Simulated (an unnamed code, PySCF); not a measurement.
Dimer: H2O (SMILES O) (first 3 atoms) with ClF (SMILES FCl); geometry from B3LYP-D3(BJ)/def2-TZVP, rigid monomers moved along the line of their centres of mass till O1···Cl5 is 3.43 Å.
(charge 0, multiplicity 1):
```tsv
atom	x (Å)	y (Å)	z (Å)
O	-0.3291	0.4642	0.0271
H	-0.7149	-0.3333	-0.3545
H	0.5468	0.5502	-0.3677
F	0.5462	-0.7137	4.9095
Cl	0.2428	-0.3039	3.3192
```

Interaction energies are E(AB) − E(A) − E(B) at the monomers' geometry in the complex; basis-set methods are counterpoise corrected. Rows marked so take none.

Rows in 6-311+G** carry no dispersion term and start afresh at each structure.

Programs: unnamed code (Gaussian basis) for Hartree–Fock, density functionals and correlated methods; PySCF for 6-311+G** rows, the dispersion terms. Values without a source in brackets are computed.

Question: One of these levels gives -2.13 kcal/mol for the interaction energy. Which?
A. HF/aug-cc-pV(D+d)Z
B. PBE-D4/def2-TZVPPD
C. B3LYP/6-311+G** (no counterpoise)

Answer: A, HF/aug-cc-pV(D+d)Z. The others give -2.97 (PBE-D4/def2-TZVPPD), -2.61 (B3LYP/6-311+G** (no counterpoise))

The unnamed code is an electronic-structure program.
